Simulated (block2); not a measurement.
**S2F2 (Thio-thionyl fluoride): DMRG/ANO-RCC-MB**

What is the vertical ionisation energy of S2F2 (Thio-thionyl fluoride) at DMRG/ANO-RCC-MB? 

Program for the calculation: block2 0.5.4.

4 further runs of the same task are left out: 4 set aside as unsound or not needed.

## (1) The system as given

The species is S2F2 (4 atoms), meant as a singlet with charge 0. As SMILES, `FS(F)=S`. The coordinates come from a PBE0-D4/def2-TZVP relaxation.

Bond lengths: F1–S2 1.606 Å, S2–F3 1.606 Å, S2–S4 1.859 Å. Angles: F1–S2–F3 92.0°, F1–S2–S4 107.9°, F3–S2–S4 107.9°.

## (2) The energy at DMRG/ANO-RCC-MB

Contents of prepare.py:

```python
import numpy as np
from pyscf import ao2mo, cc, dft, gto, lo, mcscf, mp, scf
from pyscf.tools import fcidump

mol = gto.M(atom=[
    ("F", (0.734930, 0.336790, 1.199050)),
    ("S", (-0.480890, -0.090070, 0.240730)),
    ("F", (0.313460, -1.382440, -0.286190)),
    ("S", (-0.567510, 1.135710, -1.153590)),
], basis="ano-rcc-mb", verbose=3)
print("basis functions               : %d" % (mol.nao))
mf = scf.RHF(mol)
mf.conv_tol = 1e-10
mf.max_cycle = 200
mf.kernel()
if not mf.converged:
    mf = mf.newton().run(mf.mo_coeff, mf.mo_occ)
print(f"reference energy              : {mf.e_tot:.10f}")
# single-reference ladder for comparison
ref = mf
pt = mp.MP2(ref, frozen=12).run()
mycc = cc.CCSD(ref, frozen=12)
mycc.max_cycle = 150
mycc.kernel()
print("MP2 total energy              : %.10f" % (pt.e_tot))
if mycc.converged:
    print(f"E(CCSD)                       : {mycc.e_tot:.10f}")
    print("E(CCSD(T))                    : %.10f" % (mycc.e_tot + mycc.ccsd_t()))
    print("T1 diagnostic                 : %.4f" % (mycc.get_t1_diagnostic()))
# a few density functionals on the same geometry and basis
ks = dft.RKS(mol, xc="blyp").set(conv_tol=1e-9, verbose=3).run()
if ks.converged:
    print("E(BLYP)                       : %.8f" % (ks.e_tot))
ks = dft.RKS(mol, xc="lda,vwn5").set(conv_tol=1e-9, verbose=3).run()
if ks.converged:
    print(f"E(SVWN5)                      : {ks.e_tot:.8f}")
ks = dft.RKS(mol, xc="b3lyp").set(conv_tol=1e-9, verbose=3).run()
if ks.converged:
    print(f"E(B3LYP)                      : {ks.e_tot:.8f}")
ks = dft.RKS(mol, xc="r2scan").set(conv_tol=1e-9, verbose=3).run()
if ks.converged:
    print(f"E(r2SCAN)                     : {ks.e_tot:.8f}")
ks = dft.RKS(mol, xc="camb3lyp").set(conv_tol=1e-9, verbose=3).run()
if ks.converged:
    print("E(CAM-B3LYP)                  : %.8f" % (ks.e_tot))
# split localisation
mo = mf.mo_coeff.copy()
for a, b in ((12, 25), (25, 28)):
    if b - a > 1:
        mo[:, a:b] = lo.PM(mol, mo[:, a:b]).kernel()
mf.mo_coeff = mo
# FCIDUMP for the DMRG program
cas = mcscf.CASCI(mf, 16, 26)
h1, ecore = cas.get_h1eff()
fcidump.from_integrals("FCIDUMP", h1, cas.get_h2eff(), 16, 26, nuc=ecore, ms=0)
# exact diagonalisation in the same space
ci = mcscf.CASCI(mf, 16, (13, 13))
ci.fix_spin_(ss=0)
ci.fcisolver.conv_tol = 1e-10
ci.fcisolver.max_cycle = 200
ci.kernel()
print("E(FCI)                        : %.10f" % (ci.e_tot))
```

Contents of dmrg.conf:

```
sym c1
orbitals FCIDUMP
nelec 26
spin 0
irrep 1
occ 2 2 2 2 2 2 2 2 2 2 2 2 2 0 0 0
cbias 0.1
schedule
0 25 1E-08 1E-04
4 50 1E-08 1E-04
8 100 1E-08 1E-05
10 100 1E-09 0.0
end
maxiter 16
sweep_tol 1E-06
gaopt default
mem 2g
num_thrds 1
prefix ./tmp
outputlevel 2
onepdm
```

Command:

```bash
python prepare.py && block2main dmrg.conf
```

Output:

```text
$ python prepare.py
basis functions               : 28
converged SCF energy = -992.949712535424
reference energy              : -992.9497125354
E(RMP2) = -993.031925302545  E_corr = -0.0822127671212972
E(SCS-RMP2) = -993.036983263905  E_corr = -0.0872707284813148
E(CCSD) = -993.055095158736  E_corr = -0.1053826233120616
MP2 total energy              : -993.0319253025
E(CCSD)                       : -993.0550951587
CCSD(T) correction = -0.00601859832324743
E(CCSD(T))                    : -993.0611137571
T1 diagnostic                 : 0.0192
converged SCF energy = -995.199302824405
E(BLYP)                       : -995.19930282
converged SCF energy = -991.181761008631
E(SVWN5)                      : -991.18176101
converged SCF energy = -995.212626333717
E(B3LYP)                      : -995.21262633
converged SCF energy = -995.051659415141
E(r2SCAN)                     : -995.05165942
converged SCF energy = -995.14788006934
E(CAM-B3LYP)                  : -995.14788007
CASCI E = -993.063115320358  E(CI) = -132.575832803830  S^2 = 0.0000000
E(FCI)                        : -993.0631153204

$ block2main dmrg.conf

********************************** INPUT START **********************************
sym                                                             c1
orbitals                                                   FCIDUMP
nelec                                                           26
spin                                                             0
irrep                                                            1
occ                                2 2 2 2 2 2 2 2 2 2 2 2 2 0 0 0
cbias                                                          0.1
maxiter                                                         16
sweep_tol                                                    1E-06
gaopt                                                      default
mem                                                             2g
num_thrds                                                        1
[... 66 lines left out ...]
 --> Site =   11-  12 .. Mmps =   25 Ndav =   9 E =   -992.9882613701 Error = 5.84e-06 FLOPS = 9.35e+08 Tdav = 0.01 T = 0.02
[... 37 lines left out ...]
 --> Site =    1-   2 .. Mmps =    9 Ndav =   2 E =   -993.0545862182 Error = 0.00e+00 FLOPS = 3.47e+08 Tdav = 0.00 T = 0.01
[... 28 lines left out ...]
 <-- Site =    8-   9 .. Mmps =   25 Ndav =   6 E =   -993.0603031152 Error = 1.21e-04 FLOPS = 1.12e+09 Tdav = 0.02 T = 0.04
[... 28 lines left out ...]
 --> Site =   11-  12 .. Mmps =   50 Ndav =   5 E =   -993.0620079032 Error = 7.60e-07 FLOPS = 1.79e+09 Tdav = 0.01 T = 0.03
[... 37 lines left out ...]
 --> Site =    1-   2 .. Mmps =    9 Ndav =   1 E =   -993.0624082592 Error = 0.00e+00 FLOPS = 6.19e+08 Tdav = 0.00 T = 0.01
[... 28 lines left out ...]
 <-- Site =    8-   9 .. Mmps =   50 Ndav =   5 E =   -993.0625135445 Error = 3.23e-05 FLOPS = 2.34e+09 Tdav = 0.04 T = 0.08
[... 28 lines left out ...]
 --> Site =   11-  12 .. Mmps =  100 Ndav =   3 E =   -993.0629909173 Error = 8.66e-09 FLOPS = 2.32e+09 Tdav = 0.02 T = 0.06
[... 37 lines left out ...]
 --> Site =    1-   2 .. Mmps =   10 Ndav =   2 E =   -993.0630624273 Error = 0.00e+00 FLOPS = 1.16e+09 Tdav = 0.00 T = 0.01
[... 28 lines left out ...]
 <-- Site =    8-   9 .. Mmps =  100 Ndav =   6 E =   -993.0630755434 Error = 3.85e-06 FLOPS = 3.50e+09 Tdav = 0.24 T = 0.31
[... 28 lines left out ...]
 --> Site =   11-  12 .. Mmps =   88 Ndav =   1 E =   -993.0630667389 Error = 1.45e-16 FLOPS = 2.20e+09 Tdav = 0.01 T = 0.04
[... 62 lines left out ...]
 <-- Site =    5-   6 .. Nterms =           21 Error =  0.000000000000/ 0.000000000000 FLOPS = 2.56e+09 Tmult = 0.00 T = 0.01
 <-- Site =    4-   5 .. Nterms =           23 Error =  0.000000000000/ 0.000000000000 FLOPS = 2.01e+09 Tmult = 0.00 T = 0.01
 <-- Site =    3-   4 .. Nterms =           25 Error =  0.000000000000/ 0.000000000000 FLOPS = 1.49e+09 Tmult = 0.00 T = 0.01
 <-- Site =    2-   3 .. Nterms =           27 Error =  0.000000000000/ 0.000000000000 FLOPS = 1.05e+09 Tmult = 0.00 T = 0.01
 <-- Site =    1-   2 .. Nterms =           29 Error =  0.000000000000/ 0.000000000000 FLOPS = 8.68e+08 Tmult = 0.00 T = 0.01
 <-- Site =    0-   1 .. Nterms =           31 Error =  0.000000000000/ 0.000000000000 FLOPS = 5.08e+08 Tmult = 0.00 T = 0.01
[... 7 lines left out ...]
NPDM Sorting | Nsites =    16 | Nmaxops =  2 | DotSite = 2 | SymbolFree = T | Compressed = T | LowMem = F | Mem = 2.00 KB
 Site =     0 ..  T = 0.000
 Site =     1 ..  T = 0.000
 Site =     2 ..  T = 0.000
 Site =     3 ..  T = 0.000
 Site =     4 ..  T = 0.000
 Site =     5 ..  T = 0.000
 Site =     6 ..  T = 0.000
 Site =     7 ..  T = 0.000
 Site =     8 ..  T = 0.000
 Site =     9 ..  T = 0.000
 Site =    10 ..  T = 0.000
 Site =    11 ..  T = 0.000
 Site =    12 ..  T = 0.000
 Site =    13 ..  T = 0.000
 Site =    14 ..  T = 0.000
Ttotal =      0.001

DMRG OCC =   1.996 1.996 1.974 1.991 1.983 1.961 1.990 1.994 1.990 1.961 1.994 1.955 1.971 0.095 0.095 0.053
```

It took 75 s on 1 thread of Arm Neoverse V1, shared host; peak memory 0.23 GiB.

## (3) The doublet cation: a single-point energy at DMRG/ANO-RCC-MB

Contents of make_fcidump.py:

```python
from pyscf import ao2mo, cc, dft, gto, mcscf, mp, scf
from pyscf.tools import fcidump

geom = """
F
S 1 1.605866
F 2 1.605882 1 92.01851
S 2 1.858539 1 107.91931 3 -109.56975
"""
mol = gto.M(
    atom=geom,
    basis="ano-rcc-mb",
    charge=1,
    spin=1,
    verbose=3,
    max_memory=2000,
)
print("basis functions          = %d" % (mol.nao))
mf = scf.ROHF(mol)
mf.conv_tol = 1e-10
mf.max_cycle = 200
mf.kernel()
if not mf.converged:
    mf = mf.newton().run(mf.mo_coeff, mf.mo_occ)
print(f"E(SCF)                   = {mf.e_tot:.10f}")
ref = scf.UHF(mol).run(mf.make_rdm1(), conv_tol=1e-10)
pt = mp.MP2(ref, frozen=12).run()
mycc = cc.CCSD(ref, frozen=12)
mycc.max_cycle = 150
mycc.kernel()
print("MP2 total energy         = %.10f" % (pt.e_tot))
if mycc.converged:
    print(f"E(CCSD)                  = {mycc.e_tot:.10f}")
    print("CCSD(T) total energy     = %.10f" % (mycc.e_tot + mycc.ccsd_t()))
ks = dft.UKS(mol, xc="blyp").set(conv_tol=1e-9, verbose=3).run(mf.make_rdm1())
if ks.converged:
    print("E(BLYP)                  = %.8f" % (ks.e_tot))
ks = dft.UKS(mol, xc="lda,vwn5").set(conv_tol=1e-9, verbose=3).run(mf.make_rdm1())
if ks.converged:
    print("E(SVWN5)                 = %.8f" % (ks.e_tot))
ks = dft.UKS(mol, xc="b3lyp").set(conv_tol=1e-9, verbose=3).run(mf.make_rdm1())
if ks.converged:
    print(f"E(B3LYP)                 = {ks.e_tot:.8f}")
ks = dft.UKS(mol, xc="r2scan").set(conv_tol=1e-9, verbose=3).run(mf.make_rdm1())
if ks.converged:
    print(f"E(r2SCAN)                = {ks.e_tot:.8f}")
ks = dft.UKS(mol, xc="camb3lyp").set(conv_tol=1e-9, verbose=3).run(mf.make_rdm1())
if ks.converged:
    print("E(CAM-B3LYP)             = %.8f" % (ks.e_tot))
occ_no, mo = mcscf.addons.make_natural_orbitals(mp.MP2(mf.to_uhf(), frozen=12).run())
mf.mo_coeff = mo
cas = mcscf.CASCI(mf, 16, 25)
h1, ecore = cas.get_h1eff()
fcidump.from_integrals("FCIDUMP", h1, cas.get_h2eff(), 16, 25, nuc=ecore, ms=1)
ci = mcscf.CASCI(mf, 16, (13, 12))
ci.fix_spin_(ss=0.75)
ci.fcisolver.conv_tol = 1e-10
ci.fcisolver.max_cycle = 200
ci.kernel()
print("E(FCI)                   = %.10f" % (ci.e_tot))
```

Contents of input.conf:

```
sym c1
orbitals FCIDUMP
nelec 25
spin 1
irrep 1
occ 2 2 2 2 2 2 2 2 2 2 2 2 1 0 0 0
cbias 0.2
schedule
0 100 1E-08 1E-04
4 150 1E-08 1E-04
6 200 1E-08 1E-05
9 200 1E-09 0.0
end
maxiter 15
sweep_tol 1E-06
fiedler
mem 1g
num_thrds 1
prefix ./tmp
outputlevel 1
onepdm
```

Command:

```bash
python make_fcidump.py && block2main input.conf
```

Output:

```text
$ python make_fcidump.py
basis functions          = 28
converged SCF energy = -992.563955448684
E(SCF)                   = -992.5639554487
converged SCF energy = -992.564863830075  <S^2> = 0.76020039  2S+1 = 2.0101745
E(UMP2) = -992.643683866436  E_corr = -0.0788200363607937
E(SCS-UMP2) = -992.649986135057  E_corr = -0.0851223049819672
E(UCCSD) = -992.6725061751323  E_corr = -0.1076423450570835
MP2 total energy         = -992.6436838664
E(CCSD)                  = -992.6725061751
UCCSD(T) correction = -0.00459177144724275
CCSD(T) total energy     = -992.6770979466
converged SCF energy = -994.772365387904  <S^2> = 0.75154551  2S+1 = 2.0015449
E(BLYP)                  = -994.77236539
converged SCF energy = -990.742635357381  <S^2> = 0.75142419  2S+1 = 2.0014237
E(SVWN5)                 = -990.74263536
converged SCF energy = -994.777129732276  <S^2> = 0.7525408  2S+1 = 2.0025392
E(B3LYP)                 = -994.77712973
converged SCF energy = -994.61557357162  <S^2> = 0.75286554  2S+1 = 2.0028635
E(r2SCAN)                = -994.61557357
converged SCF energy = -994.713633771592  <S^2> = 0.75318862  2S+1 = 2.0031861
E(CAM-B3LYP)             = -994.71363377
E(UMP2) = -992.642678940743  E_corr = -0.0787234920587816
E(SCS-UMP2) = -992.649006604214  E_corr = -0.0850511555296853
CASCI E = -992.679350724846  E(CI) = -132.190304913268  S^2 = 0.7500000
E(FCI)                   = -992.6793507248

$ block2main input.conf

[... 33 lines left out ...]
integral sym error =            0
[... 39 lines left out ...]
Sweep =    8 | Direction =  forward | Bond dimension =  200 | Noise =  1.00e-05 | Dav threshold =  1.00e-08
Time elapsed =    103.698 | E =    -992.6793120320 | DE = -1.53e-06 | DW = 1.23621e-05

Sweep =    9 | Direction = backward | Bond dimension =  200 | Noise =  0.00e+00 | Dav threshold =  1.00e-09
Time elapsed =    125.576 | E =    -992.6793137971 | DE = -1.77e-06 | DW = 7.07971e-06

Sweep =   10 | Direction =  forward | Bond dimension =  200 | Noise =  0.00e+00 | Dav threshold =  1.00e-09
Time elapsed =    146.425 | E =    -992.6793138240 | DE = -2.69e-08 | DW = 1.19204e-05

Final canonical form =  LLLLLLLLLLLLLLLC 14
DMRG Energy = -992.679313824006726
npdm string = ['(C+D)0']

Build NPDM MPO | Nsites =    16 | Nmaxops =  2 | SymbolFree = T | Cutoff = 0.00e+00
 Site =     0 /    16 .. L =        4 R =        1 M =            0 Tmid = 0.000 T = 0.000
 Site =     1 /    16 .. L =        4 R =       31 M =           31 Tmid = 0.000 T = 0.000
 Site =     2 /    16 .. L =        4 R =       29 M =           29 Tmid = 0.000 T = 0.000
 Site =     3 /    16 .. L =        4 R =       27 M =           27 Tmid = 0.000 T = 0.000
 Site =     4 /    16 .. L =        4 R =       25 M =           25 Tmid = 0.000 T = 0.000
 Site =     5 /    16 .. L =        4 R =       23 M =           23 Tmid = 0.000 T = 0.000
 Site =     6 /    16 .. L =        4 R =       21 M =           21 Tmid = 0.000 T = 0.000
 Site =     7 /    16 .. L =        4 R =       19 M =           19 Tmid = 0.000 T = 0.000
 Site =     8 /    16 .. L =        4 R =       17 M =           17 Tmid = 0.000 T = 0.000
 Site =     9 /    16 .. L =        4 R =       15 M =           15 Tmid = 0.000 T = 0.000
 Site =    10 /    16 .. L =        4 R =       13 M =           13 Tmid = 0.000 T = 0.000
 Site =    11 /    16 .. L =        4 R =       11 M =           11 Tmid = 0.000 T = 0.000
 Site =    12 /    16 .. L =        4 R =        9 M =            9 Tmid = 0.000 T = 0.000
 Site =    13 /    16 .. L =        4 R =        7 M =            7 Tmid = 0.000 T = 0.000
 Site =    14 /    16 .. L =        4 R =        5 M =            5 Tmid = 0.000 T = 0.000
 Site =    15 /    16 .. L =        1 R =        4 M =            4 Tmid = 0.000 T = 0.000
Ttotal =      0.000

Expectation | Direction = backward | BRA bond dimension =  200 | KET bond dimension =  200
Time elapsed =      0.399
NPDM Sorting | Nsites =    16 | Nmaxops =  2 | DotSite = 2 | SymbolFree = T | Compressed = T | LowMem = F | Mem = 2.00 KB
Ttotal =      0.000

DMRG OCC =   1.999 1.999 1.996 1.997 1.995 1.992 1.988 1.986 1.973 1.956 1.945 1.929 1.015 0.095 0.086 0.049
```

Run time: 5.3 min. Hardware: 1 thread of Arm Neoverse V1, shared host; peak memory 0.35 GiB.

## (4) Summary of results

At DMRG/ANO-RCC-MB, 12 core orbitals frozen:

| quantity | value |
| --- | --- |
| run 1, DMRG/ANO-RCC-MB: total energy | -993.06308 Eh |
| run 1, DMRG/ANO-RCC-MB: T1 diagnostic of the CCSD step | 0.019 |
| doublet cation: total energy | -992.67931 Eh |
| vertical ionisation energy (to the doublet cation) | 10.443 eV |

Removing an electron at fixed nuclei costs 10.44 eV (241 kcal/mol). In a minimal basis such a difference can be off by several eV, whatever the method. The basis (run 1, DMRG/ANO-RCC-MB) was made for a relativistic Hamiltonian, but the run is non-relativistic. The basis (doublet cation) was made for a relativistic Hamiltonian, but the run is non-relativistic.
